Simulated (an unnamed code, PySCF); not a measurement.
Breaking the C1–C2 bond in C2H4O (SMILES CC=O) (multiplicity 1 held, fragments rigid). Energies count from the point at 1.500 Å.
Geometry at that point (charge 0, multiplicity 1):
```json
[
 {"atom": "C", "x (Å)": "-1.1504", "y (Å)": "0.2077", "z (Å)": "-0.1133"},
 {"atom": "C", "x (Å)": "0.3187", "y (Å)": "0.2754", "z (Å)": "0.1841"},
 {"atom": "O", "x (Å)": "1.1109", "y (Å)": "-0.5935", "z (Å)": "-0.0708"},
 {"atom": "H", "x (Å)": "-1.4303", "y (Å)": "1.0464", "z (Å)": "-0.7576"},
 {"atom": "H", "x (Å)": "-1.7156", "y (Å)": "0.3246", "z (Å)": "0.8160"},
 {"atom": "H", "x (Å)": "-1.4068", "y (Å)": "-0.7352", "z (Å)": "-0.5923"},
 {"atom": "H", "x (Å)": "0.6557", "y (Å)": "1.2136", "z (Å)": "0.6755"}
]
```

Restricted levels (R-, RO-) in cc, def2 and unpolarised 6-31G sets keep to the state of the molecule at rest. Unrestricted levels (U-) break spin symmetry where that is lower. Active spaces are followed from a long bond inwards. Levels need not reach the same state.

Frozen-core correlation. Rows in 6-31G* carry no dispersion term and start afresh at each structure (6-31G* with six Cartesian d functions).

Programs: unnamed code (Gaussian orbitals); PySCF for 6-31G* rows. Each number belongs to the level named beside it.

| level | energy at R = 4.801 Å (eV) |
|---|---|
| R-HF/6-31G* | 8.892 |
| R-HF/cc-pVTZ | 8.453 |
| R-PBE/cc-pVTZ | ? |
| U-B3LYP/cc-pVTZ | 4.080 |
| U-MP2/cc-pVTZ | 4.321 |
| U-SCS-MP2/cc-pVTZ | 4.299 |
| U-CCSD/cc-pVTZ | 4.149 |
| CASSCF(2,2)/cc-pVTZ | ? |
| FIC-MRCISD+Q on CASSCF(2,2)/cc-pVTZ | 4.224 |

**Question.** Complete the blanks.

**Answer.** 
- R-PBE/cc-pVTZ, energy at R = 4.801 Å (eV): 5.155
- CASSCF(2,2)/cc-pVTZ, energy at R = 4.801 Å (eV): 3.949

Doubts at one or more of the structures used: a restricted determinant that unrestricted orbitals would lower (R-HF/6-31G*, R-HF/cc-pVTZ, R-PBE/cc-pVTZ); a spin-contaminated determinant (U-B3LYP/cc-pVTZ, U-MP2/cc-pVTZ, U-SCS-MP2/cc-pVTZ, U-CCSD/cc-pVTZ).

The unnamed code is an electronic-structure program.
